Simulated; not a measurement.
The same path of CH5N (7 atoms, charge 0, multiplicity 1) was run twice with different band settings. Lost on the way: C1–H4. Made: N2–H4.

Computed with RKS CAM-B3LYP-D4/def2-mTZVP.

Relaxed end points:

```xyz
7
Properties=species:S:1:pos:R:3
C -0.477 -0.139 -0.283
N 0.803 0.391 0.173
H -0.986 -0.805 0.426
H -0.329 -0.690 -1.212
H -1.151 0.687 -0.507
H 1.452 -0.362 0.372
H 0.687 0.918 1.031
```

```xyz
7
Properties=species:S:1:pos:R:3
C -0.866 -0.442 -0.144
N 0.584 0.092 -0.058
H -1.143 -0.619 0.901
H 0.894 0.292 -1.005
H -1.445 0.423 -0.484
H 1.171 -0.668 0.272
H 0.804 0.922 0.518
```

Common settings: spring 5.0 eV/Å²; optimiser quadratic models (default); start path through a guess of the saddle point; force threshold 0.05 eV/Å; iteration limit 60; end points relaxed.

| run | movable images | climbing image |
| --- | --- | --- |
| 1 | 7 | yes |
| 2 | 6 | no |

**Question.** What does each run give, and how far can it be trusted?

**Answer.** Run 1: converged after 9 iterations, highest image 3.806 eV above the first end. Neighbouring images differ by up to 1.8 eV, so the band resolves the path poorly. A vibrational analysis at the climbing image gives one clearly imaginary mode, 1572i cm⁻¹: a first-order saddle point.
Run 2: converged after 7 iterations, highest image 3.734 eV above the first end. Neighbouring images differ by up to 1.6 eV, so the band resolves the path poorly. No image climbed, so the highest image needn't sit at the top of the path.
The orbitals stay closed-shell, which can raise the energy where a bond breaks towards radicals; this wasn't checked here.

Wall-clock times: CAM-B3LYP-D4/def2-mTZVP relaxation (2 runs, 7 atoms), 4.5 to 7.2 s each; CAM-B3LYP-D4/def2-mTZVP vibrational analysis, 27 s; CAM-B3LYP-D4/def2-mTZVP path search (2 runs, 7 atoms), 40 to 57 s each. They ran on one thread of Intel Xeon Platinum 8488C (Sapphire Rapids). This isn't a like-for-like benchmark. The hosts were shared, so the times are rough. The program was a development build.
